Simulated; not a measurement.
A nudged elastic band was laid between two geometries of C3H6OS (11 atoms, charge 0, multiplicity 1).

All numbers below come from RKS B3LYP-D4/6-31G* in the program.

```json
{"movable images": "9", "climbing image": "from the first iteration", "spring": "5.0 eV/Å²", "optimiser": "lbfgs", "start path": "IDPP", "force threshold": "0.03 eV/Å", "iteration limit": "29", "end points": "relaxed"}
```

Initial state:

```xyz
11
Properties=species:S:1:pos:R:3
O -1.636 0.578 -0.701
C -0.319 0.850 -0.312
C 0.553 -0.394 -0.547
C 0.573 -0.894 0.911
S -0.001 0.760 1.542
H -2.203 1.305 -0.396
H 0.045 1.792 -0.737
H 1.553 -0.106 -0.882
H 0.116 -1.081 -1.279
H 1.548 -1.191 1.301
H -0.162 -1.674 1.120
```

Final state:

```xyz
11
Properties=species:S:1:pos:R:3
O -1.407 1.002 -1.082
C -0.327 0.812 -0.225
C 0.403 -0.506 -0.502
C 0.587 -0.941 0.965
S -0.684 0.277 1.558
H -1.775 1.887 -0.935
H 0.331 1.690 -0.202
H 1.319 -0.418 -1.097
H -0.292 -1.170 -1.022
H 1.574 -0.709 1.372
H 0.337 -1.979 1.190
```

Question: Which bonds break or form, and what moves?

Answer: No bond is made or broken. The dihedral O1–C2–C3–H8 goes from 143 to 100°.

Question: Give the energies along the band, and the barrier.

Answer: It converged. The highest image is number 5 of 0 to 10, 0.2 kcal/mol above the first end and 0.3 kcal/mol above the last; the last end lies 0.0 kcal/mol below the first. Another band between the same ends (9 images) ends at a top of the same energy, where a vibrational analysis finds 1 clearly imaginary mode.

```json
{"image": "0", "path coordinate (Å)": "0.00", "energy (kcal/mol)": "0.0", "dihedral O1–C2–C3–H8 (°)": "143"}
{"image": "1", "path coordinate (Å)": "0.18", "energy (kcal/mol)": "0.0", "dihedral O1–C2–C3–H8 (°)": "139"}
{"image": "2", "path coordinate (Å)": "0.36", "energy (kcal/mol)": "0.1", "dihedral O1–C2–C3–H8 (°)": "134"}
{"image": "3", "path coordinate (Å)": "0.53", "energy (kcal/mol)": "0.2", "dihedral O1–C2–C3–H8 (°)": "130"}
{"image": "4", "path coordinate (Å)": "0.71", "energy (kcal/mol)": "0.2", "dihedral O1–C2–C3–H8 (°)": "126"}
{"image": "5", "path coordinate (Å)": "0.88", "energy (kcal/mol)": "0.2", "dihedral O1–C2–C3–H8 (°)": "121"}
{"image": "6", "path coordinate (Å)": "1.06", "energy (kcal/mol)": "0.2", "dihedral O1–C2–C3–H8 (°)": "117"}
{"image": "7", "path coordinate (Å)": "1.24", "energy (kcal/mol)": "0.2", "dihedral O1–C2–C3–H8 (°)": "112"}
{"image": "8", "path coordinate (Å)": "1.42", "energy (kcal/mol)": "0.1", "dihedral O1–C2–C3–H8 (°)": "108"}
{"image": "9", "path coordinate (Å)": "1.59", "energy (kcal/mol)": "0.0", "dihedral O1–C2–C3–H8 (°)": "104"}
{"image": "10", "path coordinate (Å)": "1.77", "energy (kcal/mol)": "0.0", "dihedral O1–C2–C3–H8 (°)": "100"}
```

Question: What is the geometry of the highest image?

Answer: 
```xyz
11
Properties=species:S:1:pos:R:3
O -1.549 0.805 -0.920
C -0.316 0.845 -0.264
C 0.479 -0.449 -0.516
C 0.585 -0.932 0.947
S -0.343 0.538 1.595
H -2.043 1.609 -0.696
H 0.224 1.773 -0.485
H 1.449 -0.270 -0.988
H -0.097 -1.126 -1.153
H 1.601 -0.976 1.342
H 0.078 -1.875 1.158
```

Time of the run: 6.2 min on 1 thread of Intel(R) Xeon(R) Platinum 8375C CPU @ 2.90GHz (Ice Lake) (shared host), peak memory 0.22 GiB.
